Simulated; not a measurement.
2H WS2, treated with PBEsol (PAW).

Settings: plane-wave cutoff 560 eV, 12×12×4 k mesh (along the axes of the cell as run), perturbation theory, no spin polarisation, scalar-relativistic PAW data made under PBE.

Computed at the level's own relaxed cell.

Harmonic phonon frequencies (cm⁻¹; i marks an imaginary mode; at Γ without the LO shift):

```tsv
q point	frequencies
Γ	0 0 0 20 20 26 294 294 296 296 354 354 354 354 415 416 435 436
M	130 131 140 144 176 177 319 321 341 342 346 349 367 368 369 369 404 405
K	144 144 148 148 183 184 338 338 350 350 351 353 356 356 359 361 392 392
A	14 14 14 14 19 19 295 295 295 295 354 354 354 354 415 415 436 436
```

No imaginary mode appears at these points.

Note: the cell comes from a level without a dispersion term, which matters for the spacing of layers, chains or molecules; the cell has widely spaced layers and the level no dispersion term, so their spacing and the moduli can rest on weak binding.

The program is a quantum-chemistry and plane-wave code.
